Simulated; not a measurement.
in.yaml

```yaml
crystal:
  periodic: [false, false, false]
  atoms:
    - {symbol: N, position_ang: [0.000000, 0.000000, 0.000000]}
    - {symbol: H, position_ang: [0.000000, 0.000000, 1.435000]}
basis:
  gaussian: {orbitals: aug-cc-pVDZ}
total_charge: -1
magnetization: {spin_polarized: true, initial_magnetization: 1}
correlation: {method: ccsdtq, electrons: outside_noble_gas}
```

```sh
$ dft run in.yaml --threads 2 --pin off --events-out ev --progress --plain --max-ram 16896MiB --backend cuda --devices 0, --max-vram 18GiB
```

Output:

```
512 factors; integrals over basis functions are off by at most 1.2e-7 eV
mean field evaluation 1: about -1485.7735 eV, gradient 3.1e1 eV
mean field evaluation 2: about -1485.7618 eV, gradient 3.1e1 eV
mean field evaluation 4: about -1492.3213 eV, gradient 9.9e0 eV
mean field evaluation 8: about -1493.0188 eV, gradient 4.8e-1 eV
mean field evaluation 16: about -1493.0584 eV, gradient 2.7e-6 eV
mean field evaluation 32: about -1493.0582 eV, gradient 3.9e-2 eV
mean field evaluation 64: about -1493.2387 eV, gradient 1.6e0 eV
mean field evaluation 96: about -1493.0584 eV, gradient 2.6e-6 eV
mean field evaluation 128: about -1490.4526 eV, gradient 5.1e-5 eV
mean field evaluation 160: about -1492.3949 eV, gradient 1.7e-1 eV
...
a density is far from that of the atoms, so the factors are made again for it
523 factors; integrals over basis functions are off by at most 1.2e-7 eV
...
mean field -1493.28254472 eV, -54.8771213353 hartree, gradient 9.9e-7 eV, S^2 1.878517; 14 other end points of the search recorded, 0 dependent functions left out
determinant -1493.28254472 eV, -54.8771213353 hartree, with singles and doubles -1497.33933250 eV, -55.0262055362 hartree
determinant -1493.05835834 eV, -54.8688826376 hartree, with singles and doubles -1498.22547062 eV, -55.0587705117 hartree
determinant -1492.46419281 eV, -54.8470474572 hartree, with singles and doubles -1496.80554213 eV, -55.0065891021 hartree
determinant -1490.45264627 eV, -54.7731244852 hartree, with singles and doubles -1495.30555742 eV, -54.9514656808 hartree
determinant -1490.22178920 eV, -54.7646406444 hartree, with singles and doubles -1494.22895206 eV, -54.9119011633 hartree
determinant -1493.28254472 eV, -54.8771213353 hartree, with singles and doubles -1497.38061978 eV, -55.0277228157 hartree
determinant -1493.05835834 eV, -54.8688826376 hartree, with singles and doubles -1498.23381443 eV, -55.0590771409 hartree
1 core orbitals not correlated: weight in the atoms' cores, before any rotation towards them, 1.000 or more for the frozen orbitals, at most 0.000 for the correlated occupied ones
reference -1493.05835834 eV, -54.8688826376 hartree; 4, 3 occupied and 27, 28 virtual orbitals, 523 factors
second order -4.38306667 eV of doubles, -0.00000000 eV of singles
...
cycle  21  -5.45140621 eV  change    1.3e-5 eV  update   6.6e-6
cycle  22  -5.45140100 eV  change    5.2e-6 eV  update   4.1e-6
cycle  23  -5.45139618 eV  change    4.8e-6 eV  update   3.2e-6
cycle  24  -5.45139454 eV  change    1.6e-6 eV  update   2.4e-6
cycle  25  -5.45139430 eV  change    2.4e-7 eV  update   1.6e-6
cycle  26  -5.45139373 eV  change    5.7e-7 eV  update   1.2e-6
cycle  27  -5.45139256 eV  change    1.2e-6 eV  update   7.3e-7
cycle  28  -5.45139237 eV  change    1.9e-7 eV  update   5.4e-7
cycle  29  -5.45139212 eV  change    2.5e-7 eV  update   3.6e-7
cycle  30  -5.45139176 eV  change    3.6e-7 eV  update   2.5e-7
Total energy: -1498.50975010 eV, -55.0692175898 hartree
```

The determinant lies 0.22 eV above the lowest one of its kind in the log. Its ⟨S²⟩ is 0.99 against 0.75 for a pure state. The T1 diagnostic is 0.069.

For the same geometry and basis full CI lies 1.0 meV lower.

Ran on 2 threads of AMD EPYC 7R13 with a shared H100 80 GB, shared host: 16 s wall, 0.83 GiB peak host memory.
